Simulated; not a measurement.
Input file:

```yaml
crystal:
  periodic: [false, false, false]
  atoms:
    - {symbol: Ge, position_ang: [0.001132, 0.020955, 1.187741]}
    - {symbol: Ge, position_ang: [0.000299, -0.042711, -1.228013]}
    - {symbol: H, position_ang: [0.048263, 1.270237, 2.104542]}
    - {symbol: H, position_ang: [-0.054514, -1.267118, 2.051153]}
    - {symbol: H, position_ang: [-0.096898, 1.564826, -1.253412]}
basis:
  gaussian: {orbitals: cc-pVDZ}
magnetization: {spin_polarized: false, initial_magnetization: 1}
correlation: {active_space: {ras: {orbitals: [5, 1, 35], electrons: 11, max_holes: 2, max_particles: 2}, fixed_orbitals: true}}
scf: {lower_state_search: off}
output: {forces: true}
```

```sh
$ dft run in.yaml --threads 1 --pin off --events-out ev --progress --plain --max-ram 2393MiB
```

The program prints:

```
these checks for a lower state are left out or cut short: starts, cluster_reference, orbital_swaps, neighbouring_geometries, increment
785 factors; integrals over basis functions are off by at most 1.2e-3 eV
mean field evaluation 1: about -112990.7918 eV, gradient 9.4e0 eV
mean field evaluation 2: about -112990.7955 eV, gradient 9.4e0 eV
mean field evaluation 4: about -112991.4025 eV, gradient 1.1e0 eV
mean field evaluation 8: about -112991.4229 eV, gradient 9.4e-3 eV
mean field -112991.42287955 eV, -4152.3582024863 hartree, gradient 2.0e-6 eV, S^2 0.750000; 0 other end points of the search recorded, 0 dependent functions left out
reference -112991.42287955 eV, -4152.3582024863 hartree; 34, 33 occupied and 35, 36 virtual orbitals, 785 factors
state -112996.49305211 eV, -4152.5445278911 hartree
the calculation of the forces begins
Total energy: -112996.49305211 eV, -4152.5445278911 hartree
Atom 0 at     0.001132     0.020955     1.187741 Å, force    -0.032167     0.014027     0.072898 eV/Å
Atom 1 at     0.000299    -0.042711    -1.228013 Å, force    -0.045648     0.206269    -0.187386 eV/Å
Atom 2 at     0.048263     1.270237     2.104542 Å, force    -0.018439    -0.129167     0.053552 eV/Å
Atom 3 at    -0.054514    -1.267118     2.051153 Å, force     0.042293     0.142266     0.034265 eV/Å
Atom 4 at    -0.096898     1.564826    -1.253412 Å, force     0.053961    -0.233395     0.026670 eV/Å
Dipole moment:     0.004451    -0.005494     0.136176 e Å
Checks for a lower state left out: starts, cluster_reference, orbital_swaps, neighbouring_geometries, increment
```

Natural occupations: 1.9741 1.9680 1.9633 1.9548 1.9423 0.9864 0.0342 0.0292 0.0258 0.0198 0.0164 0.0085 0.0082 0.0077 0.0068 0.0062 0.0061 0.0054 0.0050 0.0042 0.0036 0.0034 0.0031 0.0026.

Forces (eV/Å):
```
Ge  -0.032  0.014  0.073
Ge  -0.046  0.206 -0.187
H   -0.018 -0.129  0.054
H    0.042  0.142  0.034
H    0.054 -0.233  0.027
```

Ran on 1 thread of Arm Neoverse V2, shared host: 8 s wall, 0.23 GiB peak host memory.
